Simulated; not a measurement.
**HCN ··· CO2**

The pair of HCN (SMILES C#N, atoms 1–3) and CO2 (SMILES O=C=O, atoms 4–6), both closed shells, in one local arrangement (a lower one may exist), relaxed at PBE0-D4/def2-TZVP:

```tsv
atom	x (Å)	y (Å)	z (Å)
C1	-0.1198	0.0074	-1.7487
N2	0.9856	-0.0915	-1.4644
H3	-1.1531	0.1000	-2.0067
O4	1.1750	-0.1004	2.1432
C5	0.0984	-0.0055	1.7363
O6	-0.9862	0.0900	1.3403
```

Computed with an electronic-structure code (basis: def2-TZVPPD, with def2-QZVPPD for the basis limit); correlated methods freeze the cores. B3LYP uses VWN-RPA correlation. Extrapolation: Hartree–Fock as exp(−7.88 √X), correlation as X^−2.97. Interaction energies count from these two fragments, frozen as in the pair, with the counterpoise correction; negative means bound.

(1) What is the interaction energy by CCSD(T) at an estimated basis limit (MP2 extrapolated from triple and quadruple zeta, plus CCSD(T) − MP2 in triple zeta)? (Judge from chemistry; the value comes from the calculation.)

(2) Which atoms make the shortest contact between the fragments?

No T1 diagnostic of these runs exceeds 0.019.

Results:

(1) The calculation gives: -1.67 kcal/mol. Hartree–Fock alone gives -0.61 kcal/mol at the basis limit. It counts from the two fragments frozen as in the pair.

The same quantity by other methods in triple zeta, and each one's difference from that estimate:
```tsv
method	E_int (kcal/mol)	difference
PBE-D4	-1.76	-0.09
revPBE-D4	-1.64	0.03
BLYP-D4	-1.59	0.08
r2SCAN-D4	-1.78	-0.10
B97M-V	-1.63	0.04
PBE0-D4	-1.74	-0.07
B3LYP-D4	-1.74	-0.07
HSE06-D4	-1.73	-0.05
wB97X-V	-1.77	-0.10
wB97M-V	-1.72	-0.05
B2PLYP	-1.01	0.67
HF	-0.60	1.07
MP2	-1.56	0.11
CCSD	-1.31	0.36
CCSD(T)	-1.49	0.19
```
Differences are method less estimate.

(2) C1 and O6, 3.21 Å apart.

Basis-set superposition shift (counterpoise-corrected less uncorrected): CCSD(T) 0.31; MP2 0.31; HF 0.03; PBE0-D4 0.04; wB97M-V 0.05 kcal/mol.

For scale, one of the runs: CCSD(T)/def2-TZVPPD, 208 basis functions, launched by `dft run in.yaml --threads 4 --pin off --events-out ev --progress --plain --max-ram 9574MiB`. Hardware: 4 CPU threads of an Arm Neoverse V1, shared host. Wall time 64 s; peak host memory 3 GiB.
